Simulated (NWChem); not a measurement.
Isomers of C₄H₄N₂, each optimised at B3LYP/6-31G* with NWChem, gas phase unless a solvent is named. Flexible species stand in one conformer each, which need not be the lowest. Pople sets run with spherical d functions. Relative energies count from the lowest isomer at each level and are electronic, without zero-point energy, on those geometries.

A: c1cncnc1
B: C=C/N=C\C#N
C: c1cnccn1
D: N#CC=C=CN

```json
[
 {"quantity": "relative energy, B3LYP/6-31G* (kcal/mol)", "A": "0.0", "B": "35.6", "C": "___", "D": "47.5"},
 {"quantity": "relative energy, PBE/def2-SVP (kcal/mol)", "A": "0.0", "B": "38.7", "C": "___", "D": "46.1"},
 {"quantity": "dipole (D), B3LYP/6-31G*", "A": "2.29", "B": "2.30", "C": "___", "D": "4.65"}
]
```

Problem. What belongs in the gaps?

Solution. 
- relative energy, B3LYP/6-31G* (kcal/mol), C: 4.1
- relative energy, PBE/def2-SVP (kcal/mol), C: 3.4
- dipole (D), B3LYP/6-31G*, C: 0.00
